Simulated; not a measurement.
bcc Rb was calculated with PBE (plane waves, PAW).

A relaxed, unreconstructed slab of the (111) face has 12 atoms, two equal faces of 55.291 Å² each and an energy of -39207.4899 eV. A bulk cell of 3 atoms with the same orientation and in-plane k mesh has -9802.0487 eV. Energies are extrapolated to zero smearing.

Numerical settings: plane-wave cutoff 500 eV, 12×12×1 k mesh (along the axes of the cell as run), Fermi–Dirac smearing 0.1 eV, scalar-relativistic PAW data made under PBE.

Worked out: γ = (E_slab − N E_bulk per atom)/2A = [-39207.4899 − 12 × (-9802.0487/3)]/(2 × 55.291) = 0.0064 eV/Å². With 16.022 J/m² per eV/Å² this is 0.10 J/m², or 0.35 eV per surface cell and face.
